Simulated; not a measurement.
in.yaml

```yaml
crystal:
  periodic: [false, false, false]
  atoms:
    - {symbol: Si, position_ang: [0.000000, 0.000000, 0.410000]}
    - {symbol: P, position_ang: [0.000000, 0.000000, -2.303000]}
    - {symbol: H, position_ang: [0.000000, 0.000000, 1.893000]}
basis:
  gaussian: {orbitals: 6-31G}
magnetization: {spin_polarized: false, initial_magnetization: 4}
hamiltonian: {xc: hf}
output: {forces: true, orbitals: {seedname: orbitals}}
```

```sh
$ dft run in.yaml --threads 1 --pin off --events-out ev --progress --plain --max-ram 2393MiB
```

(1) How does this run end?

Results:

(1) Converged. The settings were drawn as a stress test.
```
312 factors; integrals over basis functions are off by at most 1.9e-4 eV
mean field evaluation 1: about -17143.4573 eV, gradient 6.3e0 eV
mean field evaluation 2: about -17143.4616 eV, gradient 6.3e0 eV
mean field evaluation 4: about -17144.3182 eV, gradient 9.9e-1 eV
mean field evaluation 8: about -17144.3525 eV, gradient 4.8e-4 eV
mean field evaluation 16: about -17143.6292 eV, gradient 3.2e-1 eV
mean field evaluation 32: about -17143.7764 eV, gradient 1.8e0 eV
mean field evaluation 64: about -17142.3373 eV, gradient 3.6e0 eV
mean field -17144.35250963 eV, -630.0433338695 hartree, gradient 2.5e-5 eV, S^2 6.000000; 5 other end points of the search recorded, 0 dependent functions left out
the calculation of the forces begins
reference -17144.35250963 eV, -630.0433338695 hartree; 17, 13 occupied and 11, 15 virtual orbitals, 312 factors
Total energy: -17144.35250963 eV, -630.0433338695 hartree
Atom 0 at     0.000000     0.000000     0.410000 Å, force     0.000000     0.000000     0.829079 eV/Å
Atom 1 at     0.000000     0.000000    -2.303000 Å, force    -0.000000    -0.000000    -2.142327 eV/Å
Atom 2 at     0.000000     0.000000     1.893000 Å, force     0.000000    -0.000000     1.313247 eV/Å
Dipole moment:     0.000000    -0.000000     0.303374 e Å
```

Cost: the run behind this (3 atoms in its input) took 0.42 s on one thread of Arm Neoverse V2. The host was shared, so the time is rough. The program was a development build.
